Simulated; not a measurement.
Consider the substitution at a C–C bond: `C=C(C)C(=O)O` + `N=CS` → `C=C(C)SC=N` + `O=CO`.

Calculated with an electronic-structure code (gas phase, PBE0-D4/def2-TZVP geometries, no zero-point term in ΔE). CBS: MP2 limit from def2 TZ/QZ plus the TZ coupled-cluster correction, frozen cores. This one scheme is used for every species. Each species was taken in one conformer, which may not be the lowest.

| species | CCSD/def2-TZVPP energy (Eh) |
| --- | --- |
| `C=C(C)C(=O)O` | -305.96199 |
| `N=CS` | -492.19100 |
| `C=C(C)SC=N` | -608.65708 |
| `O=CO` | -189.48288 |

Q: Work out ΔE.

A: ΔE = (-608.65708) + (-189.48288) − (-305.96199) − (-492.19100) = 0.01303 Eh = +34.2 kJ/mol. CCSD(T)/CBS gives +29.3 kJ/mol.

Largest T1 diagnostic among the species: 0.016.

The D4 term adds −3.8 kJ/mol with B3LYP and −2.2 kJ/mol with PBE0; it sums over pairs of atoms, weighted by their polarisabilities, and B3LYP, whose exchange is more repulsive, gets the larger term. In def2-TZVPP, CCSD(T) changes the Hartree–Fock value by −10.6 kJ/mol (the triples alone add −2.9 kJ/mol) and MP2 changes it by −16.0 kJ/mol.

B3LYP here is the variant with VWN-RPA as its local correlation; programs differ in this.

Wall times of runs on species here (5 to 13 atoms): PBE0-D4/def2-TZVPP single point (4 runs), 1.2 to 4 s each; PBE0-D4/def2-TZVP vibrational analysis (2 runs), 51 s to 1.8 min each. They ran on 2 to 4 threads of various AMD EPYC, Arm Neoverse and Intel Xeon processors. The hosts were shared with other jobs. The program was a development build.
